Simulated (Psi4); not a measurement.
# B3LYP/6-31G(d) (Cartesian functions) run of CHClF2 (SMILES FC(F)Cl)

Aim: the vertical singlet–triplet gap of CHClF2 at B3LYP/6-31G* (Cartesian functions), from 2 runs. 

The calculation is run with Psi4 1.11.

2 further runs of the same task are left out: 2 set aside as unsound or not needed.

## Step 1: The system as given

The species is CHClF2 (5 atoms), meant as a singlet with charge 0. SMILES: `FC(F)Cl`. The coordinates come from a PBE0-D4/def2-TZVP relaxation.

Bond lengths: F1–C2 1.334 Å, C2–F3 1.334 Å, C2–Cl4 1.763 Å, C2–H5 1.090 Å. Angles: F1–C2–F3 108.3°, F1–C2–Cl4 109.7°, F3–C2–Cl4 109.7°, F1–C2–H5 110.0°, F3–C2–H5 110.0°, Cl4–C2–H5 109.0°.

## Step 2: Energy and forces at B3LYP/6-31G(d) (Cartesian functions)

chclf2.inp

```
memory 1600 MB

molecule m {
  0 1
  F      0.038900    -0.568100     1.222300
  C      0.109400     0.023600     0.028300
  F      0.844200    -0.745900    -0.776900
  Cl    -1.511000     0.208900    -0.640800
  H      0.568600     1.007800     0.125800
  symmetry c1
  no_reorient
  no_com
}

set puream false
set e_convergence 1e-09
set d_convergence 1e-08
set scf_type pk
set dft_radial_points 99
set dft_spherical_points 590

e, wfn = gradient("b3lyp/6-31G*", return_wfn=True)
print_variables()
```

Launch:

```bash
$ psi4 -n 1 chclf2.inp chclf2.out
```

chclf2.out, cut to the lines that bear on the results:

```text
[...]
  Running in c1 symmetry.
[...]
  Nuclear repulsion =  168.406744960820134
[...]
  Multiplicity = 1
[...]
  Nalpha       = 21
  Nbeta        = 21
[...]
    Number of basis functions: 66
[...]
   @RKS iter   1:  -698.52762935941792   -1.23843e-01   5.49378e-03 ADIIS/DIIS
[...]
   @RKS iter  11:  -698.57146767187123   -5.68434e-13   3.60546e-09 DIIS
[...]
    Orbital Energies [Eh]
    ---------------------
    Doubly Occupied:
       1A   -101.560506     2A    -24.735160     3A    -24.735115
       4A    -10.414171     5A     -9.479541     6A     -7.243268
       7A     -7.233449     8A     -7.233325     9A     -1.292084
      10A     -1.227671    11A     -0.879401    12A     -0.697656
      13A     -0.589134    14A     -0.577493    15A     -0.544471
      16A     -0.447635    17A     -0.439427    18A     -0.424277
      19A     -0.375969    20A     -0.335723    21A     -0.335076
[...]
  @RKS Final Energy:  -698.57146767187123
   => Energetics <=
    Nuclear Repulsion Energy =            168.4067449608201343
    One-Electron Energy =               -1300.6871859097227571
    Two-Electron Energy =                 478.0759515178764332
    DFT Exchange-Correlation Energy =     -44.3669782408449578
    Empirical Dispersion Energy =           0.0000000000000000
    VV10 Nonlocal Energy =                  0.0000000000000000
    Total Energy =                       -698.5714676718712326
[...]
 Multipole Moments:
 ------------------------------------------------------------------------------------
     Multipole            Electronic (a.u.)      Nuclear  (a.u.)        Total (a.u.)
 ------------------------------------------------------------------------------------
 L = 1.  Multiply by 2.5417464519 to convert [e a0] to [Debye]
 Dipole X            :         31.4917502          -31.2071262            0.2846240
 Dipole Y            :         13.9321162          -13.4648656            0.4672507
 Dipole Z            :         12.5250291          -12.4521613            0.0728678
 Magnitude           :                                                    0.5519454
[...]
  -Total Gradient:
     Atom            X                  Y                   Z
    ------   -----------------  -----------------  -----------------
       1        0.001272262512     0.003552781168    -0.009130653074
       2       -0.008506162238    -0.005853435702    -0.002981196583
       3       -0.005183079082     0.005007496266     0.006858166529
       4        0.012462022931    -0.001609496274     0.005168641528
       5       -0.000023345684    -0.001083135135     0.000092527425
[...]
```

Wall time 10 s (1 thread of Intel Xeon 6975P-C (Granite Rapids), shared host); peak memory 0.71 GiB.

## Step 3: The triplet, same level

job.json

```json
{
 "schema_name": "qcschema_input",
 "schema_version": 1,
 "molecule": {
  "schema_name": "qcschema_molecule",
  "schema_version": 2,
  "symbols": ["F", "C", "F", "Cl", "H"],
  "geometry": [0.07351035, -1.07355341, 2.30981224, 0.20673604, 0.04459754, 0.05347925, 1.59530679, -1.40954672, -1.46812823, -2.85537617, 0.39476379, -1.2109365, 1.07449827, 1.90446599, 0.23772755],
  "molecular_charge": 0,
  "molecular_multiplicity": 3,
  "fix_symmetry": "c1"
 },
 "driver": "gradient",
 "model": {
  "method": "b3lyp",
  "basis": "6-31G*"
 },
 "keywords": {
  "reference": "uks",
  "puream": false,
  "e_convergence": 1e-09,
  "d_convergence": 1e-08,
  "scf_type": "pk",
  "dft_radial_points": 99,
  "dft_spherical_points": 590,
  "maxiter": 100,
  "scf_properties": ["WIBERG_LOWDIN_INDICES", "QUADRUPOLE", "MULLIKEN_CHARGES"]
 }
}
```

Launch:

```bash
$ psi4 --qcschema job.json -n 1 --memory 1600MB
```

stdout, cut to the lines that bear on the results:

```text
[...]
  Running in c1 symmetry.
[...]
  Nuclear repulsion =  168.406745107475018
[...]
  Multiplicity = 3
[...]
  Nalpha       = 22
  Nbeta        = 20
[...]
    Number of basis functions: 66
[...]
   @UKS iter   1:  -698.24167429995077    1.62112e-01   5.72722e-03 DIIS/ADIIS
[...]
   @UKS iter  16:  -698.29566646192472   -6.02540e-12   9.95749e-09 DIIS
[...]
   @S^2 Observed:                2.003086173E+00
[...]
  @UKS Final Energy:  -698.29566646192472
   => Energetics <=
    Nuclear Repulsion Energy =            168.4067451074750181
    One-Electron Energy =               -1300.3299557299073967
    Two-Electron Energy =                 478.0301316280454671
    DFT Exchange-Correlation Energy =     -44.4025874675378347
    Empirical Dispersion Energy =           0.0000000000000000
    VV10 Nonlocal Energy =                  0.0000000000000000
    Total Energy =                       -698.2956664619248386
[...]
 Multipole Moments:
 ------------------------------------------------------------------------------------
     Multipole            Electronic (a.u.)      Nuclear  (a.u.)        Total (a.u.)
 ------------------------------------------------------------------------------------
 L = 1.  Multiply by 2.5417464519 to convert [e a0] to [Debye]
 Dipole X            :         -0.4383971            0.3419783           -0.0964189
 Dipole Y            :         -1.1929027            1.6382840            0.4453813
 Dipole Z            :         -0.0706589           -0.0079884           -0.0786473
 Magnitude           :                                                    0.4624354
 L = 2.  Multiply by 1.3450342976 to convert [e a0^2] to [Debye ang]
 Quadrupole XX       :       -162.0689602          139.7836483          -22.2853119
 Quadrupole XY       :         49.3928118          -48.0003274            1.3924844
[...]
  -Total Gradient:
     Atom            X                  Y                   Z
    ------   -----------------  -----------------  -----------------
       1       -0.001482928361     0.008805259465    -0.027373373297
       2       -0.140459641012     0.022891238937    -0.058674555922
       3       -0.019422192749     0.012797018359     0.017097779953
       4        0.169891968348    -0.024328004103     0.070588643415
       5       -0.008505754326    -0.020151609683    -0.001631080697
[...]
```

The result, in JSON:

```text
{
 "driver": "gradient",
 "model": {
  "method": "b3lyp",
  "basis": "6-31G*"
 },
 "success": true,
 "return_result": [-0.001482928361385881, 0.008805259465276924, -0.027373373296858544, -0.1404596410115831, 0.0228912389366092, -0.05867455592187529, -0.019422192749123796, 0.012797018359218204, 0.017097779953010178, 0.16989196834811, -0.02432800410294257, 0.07058864341527091, -0.008505754326158042, -0.020151609682840077, -0.0016310806974706438],
 "properties": {
  "calcinfo_nbasis": 66,
  "calcinfo_nmo": 66,
  "calcinfo_nalpha": 22,
  "calcinfo_nbeta": 20,
  "calcinfo_natom": 5,
  "nuclear_repulsion_energy": 168.40674510747502,
  "return_energy": -698.2956664619247,
  "return_gradient": [-0.001482928361385881, 0.008805259465276924, -0.027373373296858544, -0.1404596410115831, 0.0228912389366092, -0.05867455592187529, -0.019422192749123796, 0.012797018359218204, 0.017097779953010178, 0.16989196834811, -0.02432800410294257, 0.07058864341527091, -0.008505754326158042, -0.020151609682840077, -0.0016310806974706438],
  "scf_one_electron_energy": -1300.3299557299074,
  "scf_two_electron_energy": 478.03013162804547,
  "scf_xc_energy": -44.402587467537835,
  "scf_dipole_moment": [-0.09641886782021203, 0.44538129101397916, -0.07864734925375994],
  "scf_total_energy": -698.2956664619247,
  "scf_total_gradient": [-0.001482928361385881, 0.008805259465276924, -0.027373373296858544, -0.1404596410115831, 0.0228912389366092, -0.05867455592187529, -0.019422192749123796, 0.012797018359218204, 0.017097779953010178, 0.16989196834811, -0.02432800410294257, 0.07058864341527091, -0.008505754326158042, -0.020151609682840077, -0.0016310806974706438],
  "scf_iterations": 16
 }
}
```

It took 19 s on 1 thread of Intel Xeon 6975P-C (Granite Rapids), shared host; peak memory 0.72 GiB.

## Step 4: What came out

At B3LYP/6-31G* (Cartesian functions):

| quantity | value |
| --- | --- |
| singlet: total energy | -698.57147 Eh |
| singlet: dipole moment | 1.40 D |
| singlet: HOMO energy | -9.12 eV |
| singlet: LUMO energy | 0.45 eV |
| singlet: HOMO–LUMO gap | 9.57 eV |
| singlet: largest force on an atom | 0.699 eV/Å |
| triplet: total energy | -698.29567 Eh |
| triplet: dipole moment | 1.18 D |
| triplet: HOMO energy (highest over α and β) | -1.88 eV |
| triplet: ⟨S²⟩ | 2.003 |
| triplet: largest force on an atom | 9.543 eV/Å |
| vertical energy of the triplet above the singlet | 7.505 eV |

In words: At this shape the triplet lies 7.50 eV (724 kJ/mol) above the singlet. The largest force (singlet) is 0.70 eV/Å: the shape isn't a stationary point for this species at this level.
